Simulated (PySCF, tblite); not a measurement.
# C5H13N: protonation, NMR shifts, part 4 of 4

tblite 0.8.0 and PySCF 2.14.0. Atoms count from 0.

### Step 24. Single point (C₅H₁₄N+): LDA/aug-cc-pVDZ

Geometry: PBE0-D3(BJ)/def2-SVP.

Job settings and geometry (Å):

```
{"job": {"kind": "sp", "xc": "LDA", "basis": "aug-cc-pVDZ", "grid": 3}, "charge": 1, "multiplicity": 1}
C      1.546367    -0.870709     0.879350
C      0.665246     0.279712     0.432536
C      1.124551     0.925271    -0.858585
N     -0.790121    -0.186479     0.354687
C     -1.074441    -1.125790    -0.761201
C     -1.756621     0.941331     0.369481
H      2.549810    -0.480528     1.098697
H      1.178178    -1.344710     1.803280
H      1.664039    -1.640466     0.102636
H      0.639907     1.038571     1.230392
H      1.226615     0.197517    -1.676503
H      2.120265     1.357307    -0.687050
H      0.474599     1.749096    -1.185463
H     -1.004310    -0.586181    -1.712342
H     -0.353185    -1.950364    -0.742620
H     -2.090220    -1.521689    -0.639687
H     -2.775852     0.540120     0.430707
H     -1.553764     1.580405     1.237506
H     -1.648212     1.521647    -0.553872
H     -0.937728    -0.712065     1.224024
```

What it wrote:

```text
coarse grid: 15176 points
cycle   1  E = -251.0342840822  dE =  4.364e-01  |g| = 6.131e-01  |ddm| = 1.602e+01
cycle   2  E = -250.9002421165  dE =  1.340e-01  |g| = 9.647e-01  |ddm| = 4.681e+00
cycle   3  E = -251.1269068394  dE = -2.267e-01  |g| = 1.238e-01  |ddm| = 2.404e+00
cycle   4  E = -251.1295848590  dE = -2.678e-03  |g| = 4.535e-02  |ddm| = 2.912e-01
cycle   5  E = -251.1300522425  dE = -4.674e-04  |g| = 7.954e-03  |ddm| = 1.500e-01
cycle   6  E = -251.1300659664  dE = -1.372e-05  |g| = 3.353e-03  |ddm| = 2.725e-02
cycle   7  E = -251.1300686919  dE = -2.726e-06  |g| = 5.526e-04  |ddm| = 1.218e-02
final grid: 221808 points
cycle   8  E = -251.1460976347  dE = -1.281e-04  |g| = 8.215e-03  |ddm| = 8.400e-01
cycle   9  E = -251.1460774351  dE =  2.020e-05  |g| = 1.243e-02  |ddm| = 7.106e-02
cycle  10  E = -251.1461143094  dE = -3.687e-05  |g| = 1.538e-03  |ddm| = 3.482e-02
cycle  11  E = -251.1461147513  dE = -4.419e-07  |g| = 4.656e-04  |ddm| = 3.405e-03
cycle  12  E = -251.1461148015  dE = -5.025e-08  |g| = 8.348e-05  |ddm| = 1.409e-03
cycle  13  E = -251.1461148031  dE = -1.560e-09  |g| = 2.870e-05  |ddm| = 2.607e-04
converged SCF energy = -251.1461148031
```

Wall time 29 s (1 thread of Arm Neoverse V2, shared host); peak memory 0.66 GiB.

### Step 25. Single point (C₅H₁₃N): LDA/aug-cc-pVDZ in acetonitrile

Geometry: PBE0-D3(BJ)/def2-SVP.

Job settings and geometry (Å):

```
{"job": {"kind": "sp", "xc": "LDA", "basis": "aug-cc-pVDZ", "grid": 3, "solvent": "acetonitrile"}, "charge": 0, "multiplicity": 1}
C      0.975540    -0.823807     1.107740
C      0.718875     0.334148     0.138604
C      1.641994     0.257562    -1.071558
N     -0.673322     0.490843    -0.270187
C     -1.265212    -0.637598    -0.939770
C     -1.530197     1.029666     0.750771
H      2.015935    -0.807863     1.466528
H      0.319096    -0.768918     1.989714
H      0.809688    -1.798726     0.622402
H      0.964931     1.270627     0.669755
H      1.531601    -0.695187    -1.613241
H      2.694510     0.331275    -0.759257
H      1.422032     1.077683    -1.770144
H     -2.221726    -0.336118    -1.396297
H     -0.615972    -0.994057    -1.752262
H     -1.480253    -1.503104    -0.273541
H     -2.501432     1.312648     0.313442
H     -1.743807     0.329562     1.590720
H     -1.081377     1.938749     1.180784
```

What it wrote:

```text
final grid: 212000 points
cycle   1  E = -250.7809550294  dE = -3.017e-04  |g| = 2.095e-02  |ddm| = 5.835e-01
cycle   2  E = -250.7807167076  dE =  2.383e-04  |g| = 3.844e-02  |ddm| = 1.963e-01
cycle   3  E = -250.7810712678  dE = -3.546e-04  |g| = 4.969e-03  |ddm| = 9.361e-02
cycle   4  E = -250.7810763548  dE = -5.087e-06  |g| = 1.325e-03  |ddm| = 1.470e-02
cycle   5  E = -250.7810767378  dE = -3.829e-07  |g| = 2.703e-04  |ddm| = 3.763e-03
cycle   6  E = -250.7810767569  dE = -1.914e-08  |g| = 4.751e-05  |ddm| = 1.281e-03
cycle   7  E = -250.7810767573  dE = -4.228e-10  |g| = 2.731e-05  |ddm| = 2.820e-04
converged SCF energy = -250.7810767573
```

It took 12 s on 1 thread of Arm Neoverse V2, shared host; peak memory 1.2 GiB.

### Step 26. Single point (C₅H₁₄N+): LDA/aug-cc-pVDZ in acetonitrile

Geometry: PBE0-D3(BJ)/def2-SVP.

Job settings and geometry (Å):

```
{"job": {"kind": "sp", "xc": "LDA", "basis": "aug-cc-pVDZ", "grid": 3, "solvent": "acetonitrile"}, "charge": 1, "multiplicity": 1}
C      1.546367    -0.870709     0.879350
C      0.665246     0.279712     0.432536
C      1.124551     0.925271    -0.858585
N     -0.790121    -0.186479     0.354687
C     -1.074441    -1.125790    -0.761201
C     -1.756621     0.941331     0.369481
H      2.549810    -0.480528     1.098697
H      1.178178    -1.344710     1.803280
H      1.664039    -1.640466     0.102636
H      0.639907     1.038571     1.230392
H      1.226615     0.197517    -1.676503
H      2.120265     1.357307    -0.687050
H      0.474599     1.749096    -1.185463
H     -1.004310    -0.586181    -1.712342
H     -0.353185    -1.950364    -0.742620
H     -2.090220    -1.521689    -0.639687
H     -2.775852     0.540120     0.430707
H     -1.553764     1.580405     1.237506
H     -1.648212     1.521647    -0.553872
H     -0.937728    -0.712065     1.224024
```

What it wrote:

```text
final grid: 221808 points
cycle   1  E = -251.2351721109  dE = -1.199e-03  |g| = 3.932e-02  |ddm| = 9.102e-01
cycle   2  E = -251.2345614237  dE =  6.107e-04  |g| = 6.674e-02  |ddm| = 3.502e-01
cycle   3  E = -251.2356039996  dE = -1.043e-03  |g| = 8.976e-03  |ddm| = 1.505e-01
cycle   4  E = -251.2356202070  dE = -1.621e-05  |g| = 2.653e-03  |ddm| = 2.753e-02
cycle   5  E = -251.2356217320  dE = -1.525e-06  |g| = 4.684e-04  |ddm| = 9.734e-03
cycle   6  E = -251.2356217823  dE = -5.032e-08  |g| = 1.329e-04  |ddm| = 1.605e-03
cycle   7  E = -251.2356217862  dE = -3.909e-09  |g| = 4.905e-05  |ddm| = 4.403e-04
converged SCF energy = -251.2356217862
```

Run time: 14 s. Hardware: 1 thread of Arm Neoverse V2, shared host; peak memory 1.3 GiB.

### Step 27. Protonation: LDA/aug-cc-pVDZ

This step combines the energies above: geometries from PBE0-D3(BJ)/def2-SVP, zero-point and thermal terms from PBE0-D3(BJ)/def2-SVP.

Job settings and geometry (Å):

```
{"job": {"kind": "pa", "geom": {"xc": "PBE0", "basis": "def2-SVP", "d3": "d3bj", "grid": 1}, "hess": 1, "level": {"xc": "LDA", "basis": "aug-cc-pVDZ", "grid": 3, "solvents": ["acetonitrile"]}}, "charge": 0, "multiplicity": 1}
C      0.975540    -0.823807     1.107740
C      0.718875     0.334148     0.138604
C      1.641994     0.257562    -1.071558
N     -0.673322     0.490843    -0.270187
C     -1.265212    -0.637598    -0.939770
C     -1.530197     1.029666     0.750771
H      2.015935    -0.807863     1.466528
H      0.319096    -0.768918     1.989714
H      0.809688    -1.798726     0.622402
H      0.964931     1.270627     0.669755
H      1.531601    -0.695187    -1.613241
H      2.694510     0.331275    -0.759257
H      1.422032     1.077683    -1.770144
H     -2.221726    -0.336118    -1.396297
H     -0.615972    -0.994057    -1.752262
H     -1.480253    -1.503104    -0.273541
H     -2.501432     1.312648     0.313442
H     -1.743807     0.329562     1.590720
H     -1.081377     1.938749     1.180784
```

Output (the driver's rows laid out field by field):

```text
protonation site by site, LDA/aug-cc-pVDZ // PBE0-D3(BJ)/def2-SVP

row 1
  formula                 C5H14N
  charge                  1
  multiplicity            1
  smiles                  CC(C)[NH+](C)C
  kept                    yes
  pieces                  1
  point_group             C1
  atom                    3
  element                 N
  electronic              967.93
  enthalpy                932.35
  free_energy             899.86
  solution                acetonitrile 1125.34
  share_gas               1.0
  share_solution          acetonitrile 1.0
```

It took 80 s on 1 thread of Arm Neoverse V2, shared host; peak memory 1.3 GiB.

Energy given off on adding a proton (kJ/mol, gas phase, 298 K for the thermal columns):

```
site         product  electronic  enthalpy  free energy
  N3  CC(C)[NH+](C)C       967.9     932.4        899.9
```

Free energies in a continuum (kJ/mol, same sign; the bare proton is left unsolvated, so these are no solution acidities or basicities): acetonitrile: N3 1125.3.

### Step 28. Results

The summary covers parts 1 to 4.

| quantity | value |
| --- | --- |
| strongest single infrared mode (GFN2-xTB) | 2852 cm⁻¹, 122 km/mol |
| zero-point energy (GFN2-xTB) | 109.0 kcal/mol |
| point group | C1 |
| rotational constants (main isotopes) | 4.48, 2.70, 2.38 GHz |
| proton affinity (−ΔH), N3 (wB97X-D3(BJ)/def2-TZVP) | 980.2 kJ/mol |
| $^{13}$C shifts against TMS (PBE0/pcSseg-1, means over atoms taken as alike) | 55.2, 39.5, 17.1 ppm |
| $^{1}$H shifts against TMS (PBE0/pcSseg-1, means over atoms taken as alike) | 2.46, 2.13, 0.92 ppm |
| $^{15}$N shifts against NH3 (PBE0/pcSseg-1) | 38.4 ppm |
| proton affinity (−ΔH), N3 (M06-L/6-311+G**) | 963.4 kJ/mol |
| proton affinity (−ΔH), N3 (LDA/aug-cc-pVDZ) | 932.4 kJ/mol |

**Reading.** No mode is imaginary among the 51: a minimum at this level. The strongest single mode, at 2852 cm⁻¹, moves mainly H15. Unscaled tight-binding wavenumbers are off by several per cent, some by more. Its intensities can rank the bands wrongly. Over 3 steps the energy fell by 0.054 eV; of the close pairs, C2–H10 changed most, 1.087 to 1.102 Å (PBE0/def2-SVP). The proton affinity (−ΔH) at N3 is 980.2 kJ/mol at wB97X-D3(BJ)/def2-TZVP; zero-point and thermal terms move it by -35.6 kJ/mol from the electronic value. H9 (hydrogen on an sp3 CH bonded to N) lies farthest downfield among hydrogen, at 2.46 ppm; its carbon carries N, an electronegative neighbour. At PBE0/pcSseg-1: The largest span, 79 ppm, is at N3, where the paramagnetic term is -97 ppm.
